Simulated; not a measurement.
# quartet BH2O at 5 levels

Aim: a comparison of 5 runs (U-r2SCAN/STO-3G, UBHLYP/STO-3G, UCAM-B3LYP/STO-3G, USVWN5/STO-3G, UCCSDT(Q)/STO-3G) of quartet BH2O. 

The calculation is run with an electronic-structure code.

55 further runs of the same task are left out: 55 set aside as unsound or not needed.

### 1 The structure to begin with

BH2O has 4 atoms, charge 0, and is taken as a quartet. SMILES of the parent species: `B[O]`. The coordinates come from a PBE0-D4/def2-TZVP relaxation. That shape belongs to the parent species and isn't relaxed for this state.

Bond lengths: B1–O2 1.281 Å, B1–H3 1.211 Å, B1–H4 1.211 Å. Angles: O2–B1–H3 119.9°, O2–B1–H4 119.9°, H3–B1–H4 120.2°.

### 2 The energy at U-r2SCAN/STO-3G (run 1)

molecule.yaml reads:

```yaml
crystal:
  periodic: [false, false, false]
  atoms:
    - symbol: B
      position_ang: [-0.001100, -0.010300, -0.015100]
    - symbol: O
      position_ang: [1.025300, -0.340800, 0.676900]
    - symbol: H
      position_ang: [-1.052600, -0.587700, 0.151600]
    - symbol: H
      position_ang: [0.083900, 0.878500, -0.833600]
basis:
  gaussian: {orbitals: STO-3G}
magnetization: {spin_polarized: true, initial_magnetization: 3}
hamiltonian: {xc: {name: r2SCAN}}
accuracy: high
```

On the command line:

```
$ dft run molecule.yaml --threads 1 --pin off --max-ram 2610MiB --events-out events.jsonl --progress --plain --runs-dir runs
```

The log of the run:

```text
Warning: RAYON_NUM_THREADS=1 ignored (pool sized by the plan → 1); use --threads N
Functional definition: r2SCAN
  name "r2SCAN"
  parameter k0 = 0.174
  parameter k1 = 0.065
  parameter a1 = 4.9479
  exchange = r2scan_x(k0 = k0, k1 = k1, a1 = a1)
  correlation = r2scan_c
187 factors; integrals over basis functions are off by at most 2.1e-8 eV
mean field evaluation 1: about -2708.8665 eV, gradient 1.2e1 eV
mean field evaluation 2: about -2692.5071 eV, gradient 3.8e1 eV
mean field evaluation 4: about -2710.0607 eV, gradient 5.0e-1 eV
mean field evaluation 8: about -2710.0251 eV, gradient 4.7e-3 eV
mean field evaluation 16: about -2710.0251 eV, gradient 1.2e-6 eV
mean field -2710.02505059 eV, -99.5915836883 hartree, gradient 5.0e-8 eV, S^2 3.753034; 0 other end points of the search recorded, 0 dependent functions left out
reference -2710.02505119 eV, -99.5915837102 hartree; 9, 6 occupied and 3, 6 virtual orbitals, 187 factors
Total energy: -2710.02505119 eV, -99.5915837102 hartree
```

It took 1.9 s on 1 thread of Arm Neoverse V2, shared host; peak memory 0.17 GiB.

### 3 The energy at UBHLYP/STO-3G (run 2)

in.yaml reads:

```yaml
crystal:
  periodic: [false, false, false]
  atoms:
    - {symbol: B, position_ang: [-0.001100, -0.010300, -0.015100]}
    - {symbol: O, position_ang: [1.025300, -0.340800, 0.676900]}
    - {symbol: H, position_ang: [-1.052600, -0.587700, 0.151600]}
    - {symbol: H, position_ang: [0.083900, 0.878500, -0.833600]}
basis:
  gaussian: {orbitals: STO-3G}
magnetization: {spin_polarized: true, initial_magnetization: 3}
hamiltonian: {xc: {name: BHLYP}}
accuracy: high
```

On the command line:

```
$ dft run in.yaml --threads 1 --pin off --max-ram 2610MiB --events-out events.jsonl --progress --plain --runs-dir runs
```

The log of the run:

```text
Warning: RAYON_NUM_THREADS=1 ignored (pool sized by the plan → 1); use --threads N
Functional definition: BHLYP
  name "BHLYP"
  parameter a = 0.5
  exchange = (1 - a)*b88_x + a*exact_x
  correlation = lyp_c
187 factors; integrals over basis functions are off by at most 2.1e-8 eV
mean field evaluation 1: about -2709.2053 eV, gradient 1.0e1 eV
mean field evaluation 2: about -2709.7711 eV, gradient 4.9e0 eV
mean field evaluation 4: about -2709.9437 eV, gradient 6.1e-2 eV
mean field evaluation 8: about -2709.9494 eV, gradient 3.1e-3 eV
mean field evaluation 16: about -2709.9494 eV, gradient 7.9e-8 eV
mean field -2709.94938902 eV, -99.5888031769 hartree, gradient 7.4e-8 eV, S^2 3.754421; 0 other end points of the search recorded, 0 dependent functions left out
reference -2709.94940326 eV, -99.5888037003 hartree; 9, 6 occupied and 3, 6 virtual orbitals, 187 factors
Total energy: -2709.94940326 eV, -99.5888037003 hartree
```

Run time: 0.72 s. Hardware: 1 thread of Arm Neoverse V2, shared host; peak memory 0.1 GiB.

Runs 3 to 4 aren't shown in full; the table further down has their settings and results.

### 4 The energy at UCCSDT(Q)/STO-3G (run 5)

molecule.yaml reads:

```yaml
crystal:
  periodic: [false, false, false]
  atoms:
    - {symbol: B, position_ang: [-0.001100, -0.010300, -0.015100]}
    - {symbol: O, position_ang: [1.025300, -0.340800, 0.676900]}
    - {symbol: H, position_ang: [-1.052600, -0.587700, 0.151600]}
    - {symbol: H, position_ang: [0.083900, 0.878500, -0.833600]}
basis:
  gaussian: {orbitals: STO-3G}
magnetization: {spin_polarized: true, initial_magnetization: 3}
correlation: {method: ccsdt_q, frozen_orbitals: {B: 1, H: 0, O: 1}}
accuracy: high
scf: {omitted_lower_state_checks: [cluster_reference, increment]}
```

On the command line:

```
$ dft run molecule.yaml --threads 1 --pin off --max-ram 2610MiB --events-out events.jsonl --progress --plain --runs-dir runs
```

The log of the run:

```text
Warning: RAYON_NUM_THREADS=1 ignored (pool sized by the plan → 1); use --threads N
[... 11 lines left out ...]
2 core orbitals not correlated: weight in the atoms' cores, before any rotation towards them, 1.000 or more for the frozen orbitals, at most 0.000 for the correlated occupied ones
[... 29 lines left out ...]
Total energy: -2699.38718176 eV, -99.2006492192 hartree
Checks for a lower state left out: cluster_reference, increment
```

It took 0.42 s on 1 thread of Arm Neoverse V2, shared host.

### 5 The series

```
run              level  frozen core orbitals  energy (Eh)   ⟨S²⟩  wall time
  1    U-r2SCAN/STO-3G                     –   -99.591584  3.753      1.9 s
  2      UBHLYP/STO-3G                     –   -99.588804  3.754     0.72 s
  3  UCAM-B3LYP/STO-3G                     –   -99.570502  3.753        1 s
  4      USVWN5/STO-3G                     –   -98.760149  3.751      0.9 s
  5   UCCSDT(Q)/STO-3G                     2   -99.200649  3.757     0.42 s
```

### 6 What came out

| quantity | value |
| --- | --- |
| run 5: total energy | -99.20065 Eh |
| run 5: correlation energy (2 core orbitals frozen) | -66.2 mEh |
| run 5: ⟨S²⟩ of the reference determinant | 3.757 |
| run 5: T1 diagnostic | 0.022 |

What this shows: Totals of different functionals can't be ranked against each other. In runs 1, 2, 3, 4, 5 the basis is minimal, so the values are rough. All runs together took 5 s, the longest 1.9 s.
